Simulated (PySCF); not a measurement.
Work out the structure from these simulated measurements.

Elements present: C, H, N and P. Monoisotopic mass: 99.0238 u.

- XPS: P2p3/2 135.2, C1s 289.6, C1s 290.7, C1s 290.8, C1s 291.0, N1s 406.4, P1s 2148.7 eV [ΔSCF SCAN, pcX-2 on the ionised atom, pcseg-1 elsewhere, spin-free X2C, 2p3/2 from a spin–orbit splitting computed afterwards within the 2p shell]
- 1H NMR: chemical shifts (computed TMS as zero) by class: 8.43 (1 H), 7.37 (1 H), 7.21 (1 H), 2.85 (3 H) ppm [GIAO PBE0/pcSseg-1]
- NMR, other nuclei: isotropic shieldings of nuclei other than C and H, by class: 69 (1 N), 214 (1 P) ppm [GIAO PBE0/pcSseg-1]
- Dipole: 3.57 D [wB97X-D/def2-SVPD]
- Rotational structure: rotational constants A, B, C: 5.014, 3.220, 1.985 GHz [GFN2-xTB]
- 13C NMR: chemical shifts (computed TMS as zero) by class: 170.6 (1 C), 137.3 (1 C), 125.6 (1 C), 20.4 (1 C) ppm [GIAO PBE0/pcSseg-1]

Gas-phase values; electronic properties from PySCF, density fitting. Levels stand in brackets. Isolated species at its GFN2-xTB geometry, gas phase. GFN2-xTB frequencies show an imaginary mode (113i cm⁻¹), so this geometry is no minimum at that level. Each NMR value is the plain mean over a class of atoms that symmetry, rotation or inversion makes alike.

**Question.** Which formula fits the mass and the elements?

**Answer.** C4H6NP (calculated 99.0238). No other formula that holds each of these elements comes within 0.0003 u with a fitting electron parity and a possible valence count.

**Question.** What is the compound? Reason from the data.

**Answer.** Numbering: `[CH3:1][c:2]1[nH:3][cH:4][cH:5][p:6]1`. 4 carbons fall into 4 classes; from least to most shielded: substituted aromatic carbon [C2] (170.6 ppm), aromatic CH carbon [C5] (137.3 ppm), aromatic CH next to a ring nitrogen [C4] (125.6 ppm), benzylic-type carbon [C1] (20.4 ppm). Hydrogen classes from least to most shielded: 1 H on a pyrrole-type nitrogen, N3 (8.43 ppm), 1 H on an aromatic CH carbon, C5 (7.37 ppm), 1 H on an aromatic CH next to a ring nitrogen, C4 (7.21 ppm), 3 H on a benzylic-type carbon, C1 (2.85 ppm, a mean of values up to 1.2 ppm apart in this geometry). The other shieldings belong to: 69 ppm, pyrrole-type nitrogen [N3]; 214 ppm, phosphorus bonded to 2 C [P6]. The core levels belong to: P2p3/2 135.2 eV, phosphorus bonded to 2 C [P6]; C1s 289.6 eV, aromatic CH carbon [C5]; C1s 290.7 eV, substituted aromatic carbon [C2]; C1s 290.8 eV, aromatic CH next to a ring nitrogen [C4]; C1s 291.0 eV, benzylic-type carbon [C1]; N1s 406.4 eV, pyrrole-type nitrogen [N3]; P1s 2148.7 eV, phosphorus bonded to 2 C [P6]. The optimised geometry has point group Cs and is an asymmetric top. Structure: `CC1=PC=CN1`. Computed isomers that give other values at the same levels: `Cn1ccpc1` (13C chemical shifts (computed TMS as zero) by class: 160.1 (1 C), 138.3 (1 C), 133.1 (1 C), 40.2 (1 C) ppm); `C#CP(N)C=C` (13C chemical shifts (computed TMS as zero) by class: 149.0 (1 C), 127.7 (1 C), 99.3 (1 C), 93.0 (1 C) ppm); `Cc1cpc[nH]1` (13C chemical shifts (computed TMS as zero) by class: 155.9 (1 C), 139.0 (1 C), 131.8 (1 C), 17.3 (1 C) ppm). The assignments are read from this structure; whether some other isomer fits the data as well wasn't checked.

Time and hardware: 6 timed runs behind this (inputs of 12 atoms) took 10 s to 4.4 min of wall time each (median 32 s), on one thread of Arm Neoverse V1 or Intel Xeon 6975P-C (where recorded). For example: PBE0/pcSseg-1 NMR shielding (4 runs), 10 to 35 s each; TDDFT wB97X-D/def2-SVPD, 63 s. Each time covers all that its run computed. Some hosts were shared, so the times are rough.
